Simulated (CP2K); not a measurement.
# SiNH4F (SMILES N[SiH2]F): PM3, part 2 of 2

CP2K 2026.2. Earlier steps stand in the parts before.

### Step 3. The distorted shape

molecule.xyz

```xyz
7

N     -0.485305     0.286653    -0.735234
Si     0.807295    -0.168047     0.263366
F      0.791295    -1.706247     0.719766
H     -0.510405     0.052753    -1.713634
H     -1.682200     0.513500    -0.258400
H      0.732095     0.623853     1.510666
H      2.065595     0.015653    -0.492334
```

run.inp

```
&GLOBAL
  PROJECT_NAME run
  RUN_TYPE ENERGY
  PRINT_LEVEL MEDIUM
&END GLOBAL

&FORCE_EVAL
  METHOD QUICKSTEP
  &DFT
    &QS
      METHOD PM3
      EPS_DEFAULT 1.0E-10
      &SE
        &COULOMB
          CUTOFF [angstrom] 50
          RC_RANGE [angstrom] 0
        &END COULOMB
        &EXCHANGE
          CUTOFF [angstrom] 50
          RC_RANGE [angstrom] 0
        &END EXCHANGE
      &END SE
    &END QS
    &POISSON
      PERIODIC NONE
      POISSON_SOLVER ANALYTIC
    &END POISSON
    &SCF
      SCF_GUESS ATOMIC
      EPS_SCF 1.0E-06
      MAX_SCF 150
      &DIAGONALIZATION
        ALGORITHM STANDARD
      &END DIAGONALIZATION
      &MIXING
        METHOD DIRECT_P_MIXING
        ALPHA 0.4
      &END MIXING
    &END SCF
    &PRINT
      &MOMENTS
        PERIODIC F
        REFERENCE COM
        MAX_MOMENT 1
      &END MOMENTS
      &MO ON
        ENERGIES T
        OCCUPATION_NUMBERS T
        NDIGITS 6
        &EACH
          QS_SCF 0
        &END EACH
        ADD_LAST NUMERIC
      &END MO
      &HIRSHFELD OFF
      &END HIRSHFELD
    &END PRINT
  &END DFT
  ! atoms, cell and kinds
  &SUBSYS
    ! box in angstrom
    &CELL
      ABC 11.7 10.3 11.2
      PERIODIC NONE
    &END CELL
    &TOPOLOGY
      COORD_FILE_NAME molecule.xyz
      COORD_FILE_FORMAT XYZ
      &CENTER_COORDINATES
      &END CENTER_COORDINATES
    &END TOPOLOGY
  &END SUBSYS
&END FORCE_EVAL
```

The run is started by

```sh
$ OMP_NUM_THREADS=1 cp2k.psmp -i run.inp -o run.out
```

What it wrote:

```text
CP2K| version string:                                       CP2K version 2026.2
 CP2K| Input file name                                                   run.inp

 GLOBAL| Basis set file name                                           BASIS_SET
 GLOBAL| Potential file name                                           POTENTIAL
 GLOBAL| Coordinate file name                                       molecule.xyz
 GLOBAL| Method name                                                        CP2K
 GLOBAL| Project name                                                        run
 GLOBAL| Run type                                                         ENERGY
 GLOBAL| FFT library                                                       FFTW3
 GLOBAL| Diagonalization library                                       ScaLAPACK
 GLOBAL| Global print level                                               MEDIUM
 GLOBAL| Total number of message passing processes                             1
 GLOBAL| Number of threads for this process                                    1
 GLOBAL| CPU model name                                                  UNKNOWN

 CELL| Volume [angstrom^3]:                                          1349.712000
 CELL| Vector a [angstrom]:      11.700     0.000     0.000   |a| =    11.700000
 CELL| Vector b [angstrom]:       0.000    10.300     0.000   |b| =    10.300000
 CELL| Vector c [angstrom]:       0.000     0.000    11.200   |c| =    11.200000
 CELL| Angle (b,c), alpha [degree]:                                    90.000000
 CELL| Angle (a,c), beta  [degree]:                                    90.000000
 CELL| Angle (a,b), gamma [degree]:                                    90.000000
 CELL| Numerically orthorhombic:                                             YES
 CELL| Periodicity                                                          NONE

 GENERATE|  Preliminary Number of Bonds generated:                             0
 GENERATE|  Achieved consistency in connectivity generation.

                                   2008 - 2015

 SEMIEMPIRICAL|                             Coulomb Integral cutoff/taper values
 SEMIEMPIRICAL| Cutoff [a.u.]                                             94.486
 SEMIEMPIRICAL| Taper  [a.u.]                                             94.486
 SEMIEMPIRICAL| Range  [a.u.]                                              0.000

 SEMIEMPIRICAL|                            Exchange Integral cutoff/taper values
 SEMIEMPIRICAL| Cutoff [a.u.]                                             94.486
 SEMIEMPIRICAL| Taper  [a.u.]                                             94.486
 SEMIEMPIRICAL| Range  [a.u.]                                              0.000

 ATOMIC KIND INFORMATION

  1. Atomic kind: N                                     Number of atoms:       1

     Orbital Basis Set                                           Nitrogen_STO-6G

       Number of orbital shell sets:                                           2
       Number of orbital shells:                                               2
       Number of primitive Cartesian functions:                               12
       Number of Cartesian basis functions:                                    4
       Number of spherical basis functions:                                    4
       Norm type:                                                              2

     AE Potential information for                                       Nitrogen
       Gaussian exponent of the core charge distribution:               3.555556
       Electronic configuration (s p d ...):                       2   3   0   0

  2. Atomic kind: Si                                    Number of atoms:       1

     Orbital Basis Set                                            Silicon_STO-6G

       Number of orbital shell sets:                                           2
       Number of orbital shells:                                               2
       Number of primitive Cartesian functions:                               12
       Number of Cartesian basis functions:                                    4
       Number of spherical basis functions:                                    4
       Norm type:                                                              2

     AE Potential information for                                        Silicon
       Gaussian exponent of the core charge distribution:               1.623245
       Electronic configuration (s p d ...):                       2   2   0   0

  3. Atomic kind: F                                     Number of atoms:       1

     Orbital Basis Set                                           Fluorine_STO-6G

       Number of orbital shell sets:                                           2
       Number of orbital shells:                                               2
       Number of primitive Cartesian functions:                               12
       Number of Cartesian basis functions:                                    4
       Number of spherical basis functions:                                    4
       Norm type:                                                              2

     AE Potential information for                                       Fluorine
       Gaussian exponent of the core charge distribution:               3.858025
       Electronic configuration (s p d ...):                       2   5   0   0

  4. Atomic kind: H                                     Number of atoms:       4

     Orbital Basis Set                                           Hydrogen_STO-6G

       Number of orbital shell sets:                                           1
       Number of orbital shells:                                               1
       Number of primitive Cartesian functions:                                6
       Number of Cartesian basis functions:                                    1
       Number of spherical basis functions:                                    1
       Norm type:                                                              2

     AE Potential information for                                       Hydrogen
       Gaussian exponent of the core charge distribution:              12.500000
       Electronic configuration (s p d ...):                       1   0   0   0

 MOLECULE KIND INFORMATION

 All atoms are their own molecule, skipping detailed information

 TOTAL NUMBERS AND MAXIMUM NUMBERS

  Total number of            - Atomic kinds:                                   4
                             - Atoms:                                          7
                             - Shell sets:                                    10
                             - Shells:                                        10
                             - Primitive Cartesian functions:                 60
                             - Cartesian basis functions:                     16
                             - Spherical basis functions:                     16

  Maximum angular momentum of the orbital basis functions:                     1

 MODULE QUICKSTEP: ATOMIC COORDINATES IN ANGSTROM

   Atom Kind Element         X             Y             Z       Z(eff)     Mass
      1    1 N     7      5.172998      5.977850      4.966250   5.0000  14.0067
      2    2 Si   14      6.465598      5.523150      5.964850   4.0000  28.0855
      3    3 F     9      6.449598      3.984950      6.421250   7.0000  18.9984
      4    4 H     1      5.147898      5.743950      3.987850   1.0000   1.0079
      5    4 H     1      3.976103      6.204697      5.443084   1.0000   1.0079
      6    4 H     1      6.390398      6.315050      7.212150   1.0000   1.0079
      7    4 H     1      7.723898      5.706850      5.209150   1.0000   1.0079

 SCF PARAMETERS         Density guess:                                    ATOMIC
                        --------------------------------------------------------
                        max_scf:                                             150
                        max_scf_history:                                       0
                        max_diis:                                              4
                        --------------------------------------------------------
                        eps_scf:                                        1.00E-06
                        eps_scf_history:                                0.00E+00
                        eps_diis:                                       1.00E-01
                        eps_eigval:                                     1.00E-05
                        --------------------------------------------------------
                        level_shift [a.u.]:                             0.000000
                        --------------------------------------------------------
                        Mixing method:                           DIRECT_P_MIXING
                        --------------------------------------------------------
                        No outer SCF

 PW_GRID| Information for grid number                                          1
 PW_GRID| Cutoff [a.u.]                                                      1.0
 PW_GRID| spherical cutoff:                                                   NO
 PW_GRID|   Bounds   1             -4       4                Points:           9
 PW_GRID|   Bounds   2             -4       4                Points:           9
 PW_GRID|   Bounds   3             -4       4                Points:           9
 PW_GRID| Volume element (a.u.^3)   12.49         Volume (a.u.^3)      9108.3082
 PW_GRID| Grid span                                                    FULLSPACE

 POISSON| Solver                                                        ANALYTIC
 POISSON| Periodicity                                                       NONE

 Extrapolation method: initial_guess

 Number of electrons:                                                         20
 Number of occupied orbitals:                                                 10
 Number of molecular orbitals:                                                10

 Number of orbital functions:                                                 16
 Number of independent orbital functions:                                     16

 SCF WAVEFUNCTION OPTIMIZATION

  Step     Update method      Time    Convergence         Total energy    Change
  ------------------------------------------------------------------------------
     1 P_Mix/Diag. 0.40E+00    0.0     0.81481305       -23.7535293548 -2.38E+01
     2 P_Mix/Diag. 0.40E+00    0.0     0.49553345       -24.8572904442 -1.10E+00
     3 P_Mix/Diag. 0.40E+00    0.0     0.29814114       -25.6622071657 -8.05E-01
     4 P_Mix/Diag. 0.40E+00    0.0     0.17816332       -26.2020686377 -5.40E-01
     5 P_Mix/Diag. 0.40E+00    0.0     0.11054606       -26.5486540337 -3.47E-01
     6 P_Mix/Diag. 0.40E+00    0.0     0.07334534       -26.7657232175 -2.17E-01
     7 DIIS/Diag.  0.72E-02    0.0     0.07937959       -26.8997122753 -1.34E-01
     8 DIIS/Diag.  0.15E-02    0.0     0.00684765       -27.1083829553 -2.09E-01
     9 DIIS/Diag.  0.29E-02    0.0     0.01246694       -27.1082824056  1.01E-04
    10 DIIS/Diag.  0.28E-02    0.0     0.00352682       -27.1084028710 -1.20E-04
    11 DIIS/Diag.  0.34E-03    0.0     0.00099477       -27.1084237971 -2.09E-05
    12 DIIS/Diag.  0.94E-04    0.0     0.00029803       -27.1084245577 -7.61E-07
    13 DIIS/Diag.  0.24E-04    0.0     0.00011423       -27.1084246692 -1.12E-07
    14 DIIS/Diag.  0.56E-05    0.0     0.00001554       -27.1084246830 -1.38E-08
    15 DIIS/Diag.  0.30E-05    0.0     0.00001539       -27.1084246834 -3.54E-10
    16 DIIS/Diag.  0.62E-06    0.0     0.00000300       -27.1084246835 -1.35E-10
    17 DIIS/Diag.  0.23E-06    0.0     0.00000036       -27.1084246835 -3.62E-12

  *** SCF run converged in    17 steps ***

  Core-core repulsion energy [eV]:                            832.35671613931777
  Core Hamiltonian energy [eV]:                             -1224.81124745019110
  Two-electron integral energy [eV]:                         -690.40643699703958
  Electronic energy [eV]:                                   -1570.01446594871095

  Total energy [eV]:                                         -737.65774980939318

  Atomic reference energy [eV]:                               734.66939416139428
  Heat of formation [kcal/mol]:                               -68.91312381937836

 MO| EIGENVALUES AND OCCUPATION NUMBERS
 MO|
 MO|  Index      Eigenvalue [a.u.]        Eigenvalue [eV]             Occupation
 MO|      1              -0.985873             -26.826972               2.000000
 MO|      2              -0.772360             -21.016995               2.000000
 MO|      3              -0.607772             -16.538304               2.000000
 MO|      4              -0.602240             -16.387781               2.000000
 MO|      5              -0.580661             -15.800586               2.000000
 MO|      6              -0.535534             -14.572619               2.000000
 MO|      7              -0.513388             -13.970008               2.000000
 MO|      8              -0.435953             -11.862890               2.000000
 MO|      9              -0.391723             -10.659330               2.000000
 MO|     10              -0.338448              -9.209652               2.000000
 MO| Sum:                                                              20.000000
 MO| E(Fermi):           -0.338448 a.u.         -9.209652 eV

 POPULATION ANALYSIS

  # Atom   Element   Kind        Atomic population                    Net charge
       1      N         1                 5.273963                     -0.273963
       2      Si        2                 3.246495                      0.753505
       3      F         3                 7.308150                     -0.308150
       4      H         4                 0.944554                      0.055446
       5      H         4                 0.942261                      0.057739
       6      H         4                 1.141698                     -0.141698
       7      H         4                 1.142879                     -0.142879
 # Total charge                          20.000000                     -0.000000

 SE_DIPOLE| Dipole type                                             non-periodic
 SE_DIPOLE| Moment [a.u.]           0.26008429      -0.28959233       0.26421122
 SE_DIPOLE| Moment [Debye]          0.66106826      -0.73607022       0.67155786
 SE_DIPOLE| Derivative [a.u.]       0.00000000       0.00000000       0.00000000

 ENERGY| Total FORCE_EVAL ( QS ) energy [hartree]            -27.108424683504744

 MEMORY| Estimated peak process memory [MiB]                                 138

 -------------------------------------------------------------------------------
 ----                             MULTIGRID INFO                            ----
 -------------------------------------------------------------------------------
 total grid count     :          1806              cutoff [a.u.]            1.00

 -------------------------------------------------------------------------------
 -                                                                             -
 -                                T I M I N G                                  -
 -                                                                             -
 -------------------------------------------------------------------------------
 SUBROUTINE                       CALLS  ASD         SELF TIME        TOTAL TIME
                                MAXIMUM       AVERAGE  MAXIMUM  AVERAGE  MAXIMUM
 CP2K                                 1  1.0    0.003    0.003    0.027    0.027
 qs_energies                          1  2.0    0.000    0.000    0.019    0.019
 scf_env_do_scf                       1  3.0    0.000    0.000    0.018    0.018
 scf_env_do_scf_inner_loop           17  4.0    0.001    0.001    0.018    0.018
 qs_scf_new_mos                      17  5.0    0.000    0.000    0.012    0.012
 calculate_dm_sparse                 17  6.0    0.000    0.000    0.007    0.007
 cp_dbcsr_plus_fm_fm_t               17  7.0    0.000    0.000    0.007    0.007
 dbcsr_multiply_generic              17  8.0    0.000    0.000    0.006    0.006
 qs_ks_update_qs_env                 17  5.0    0.000    0.000    0.004    0.004
 rebuild_ks_matrix                   17  6.0    0.000    0.000    0.004    0.004
 build_se_fock_matrix                17  7.0    0.000    0.000    0.004    0.004
 build_fock_matrix_coulomb           17  8.0    0.001    0.001    0.003    0.003
 qs_init_subsys                       1  2.0    0.001    0.001    0.003    0.003
 make_m2s                            34  9.0    0.000    0.000    0.002    0.002
 qs_diis_b_step                      16  6.0    0.000    0.000    0.002    0.002
 -------------------------------------------------------------------------------

 -------------------------------------------------------------------------------
```

Run time: 0.26 s. Hardware: 1 thread of Arm Neoverse V1, shared host.

### Step 4. Summary of results

What follows sums up all 2 parts.

At PM3:

| quantity | value |
| --- | --- |
| first shape: total energy | -27.15074 Eh |
| first shape: dipole moment | 1.24 D |
| first shape: HOMO energy | -9.17 eV |
| first shape: heat of formation | -95.5 kcal/mol |
| distorted shape: total energy | -27.10842 Eh |
| distorted shape: dipole moment | 1.20 D |
| distorted shape: HOMO energy | -9.21 eV |
| distorted shape: heat of formation | -68.9 kcal/mol |
| energy change with the N1–H5 bond stretched from 1.006 to 1.308 Å | 1.152 eV |

**Reading.** With the N1–H5 bond stretched from 1.006 to 1.308 Å the energy rises by 1.15 eV (111 kJ/mol). The first shape isn't relaxed at this level, so the change isn't measured from a minimum.
